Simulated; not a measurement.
Reactions of `Cn1cccc1`.

Calculated with an electronic-structure code (gas phase, PBE0-D4/def2-TZVP geometries, no zero-point term in ΔE). CCSD(T)/CBS adds triple-zeta CCSD(T) − MP2 to the extrapolated MP2 energy (def2 sets, frozen cores). This one scheme is used for every species, atoms too. Functionals use def2-TZVPP. B3LYP here is the variant with VWN-RPA as its local correlation; programs differ in this. No spin–orbit coupling; open shells (•) take unrestricted orbitals. Spin–orbit coupling would lower the free atoms: a little for C. Each species was taken in one conformer, which may not be the lowest.

```
                                                      reaction  HF/CBS(def2) (kJ/mol)  CCSD(T)/def2-SVP (kJ/mol)  B3LYP-D4 (kJ/mol)  PBE-D4 (kJ/mol)  CCSD(T)/CBS(def2) (kJ/mol)
`Cn1cccc1` + `CCC(C)C(C)C` → `CC[C@@H](C)[C@H](C)CC` + pyrrole                    -11                        -12                -11              -13                         -17
                      `Cn1cccc1` → `[CH2]` (triplet) + pyrrole                    271                        407                413              425                         418
                                 `Cn1cccc1` → 5 C• + 7 H• + N•                   4130                       5466               5723             5909                        5686
                   `Cn1cccc1` + `C=CNC` → `C=CN(C)C` + pyrrole                      4                         -1                 -1               -2                          -4
```

Largest T1 diagnostic: 0.011, for `C=CN(C)C`.

Wall times of runs on species here (3 to 26 atoms): PBE0-D4/def2-TZVPP single point (7 runs), 0.5 to 12 s each on 2 to 6 threads, plus one NVIDIA H100 GPU for 2 of the runs; PBE0-D4/def2-TZVP vibrational analysis (5 runs), 1.9 s to 3.4 min each on 2 to 4 threads. They ran on various AMD EPYC and Arm Neoverse processors (where recorded). Some hosts and some GPUs were shared, and the program was a development build.
